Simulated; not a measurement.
# Rock-salt YN: elastic constant C44 by level of theory

No measured value is used here.

| level (code) | value (GPa) | cell (Å³/atom) |
|---|---|---|
| LDA | 129 | 14.00 |
| PBE | 124 | 14.76 |
| r²SCAN | ___ | 14.67 |
| HSE06 | 136 | 14.54 |
| r²SCANh | 135 | 14.62 |
| Hartree–Fock | ___ | 15.27 |

### Question
Some entries are withheld; supply them.

### Answer

- r²SCAN, value (GPa): 131
- Hartree–Fock, value (GPa): 155

LDA: the solid has no gap at this level, which affects its response. Each level is taken at its own relaxed cell. Cutoffs and k meshes differ between the levels. The program's density-functional and Hartree–Fock values are scalar-relativistic unless marked +SOC, with PAW data made under PBE.
